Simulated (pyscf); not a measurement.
Routes from `[CH4]` + `[CH3][Ga][CH3]` [doublet]

Candidate steps break at most two bonds and form at most two. Each was searched with GFN2-xTB (tblite) first. PySCF, gas phase, ωB97X-D3(BJ)/def2-SVP geometries. Energies: ωB97M-D3(BJ)/def2-TZVP, eV, from the separated reactants, doublet surface; ΔG‡ with ideal gas, 1 atm, RRHO with modes under 100 cm⁻¹ raised to 100, one conformer, R ln 2 for chiral ones without a mode under 150 cm⁻¹.

| products | type | ΔE‡ | ΔE | ΔG‡ 298 K | ΔG‡ 900 K | ν‡ (cm⁻¹) |
|---|---|---|---|---|---|---|
| [H₃C–Ga–CH₃]• + CH₄ | concerted two-bond exchange | 2.08 | 0.00 | 2.42 | 3.24 | 1733i |
| H₃C–Ga(CH₃)–CH₃ + H• | substitution at C | 2.33 | +1.46 | 2.55 | 3.26 | 1634i |

Plain bond fissions and candidates not yet searched are not listed, and one of them may be faster. Each barrier is that of the saddle found; lower ones may exist. Elements up to Kr have no core potential and no relativistic terms here.
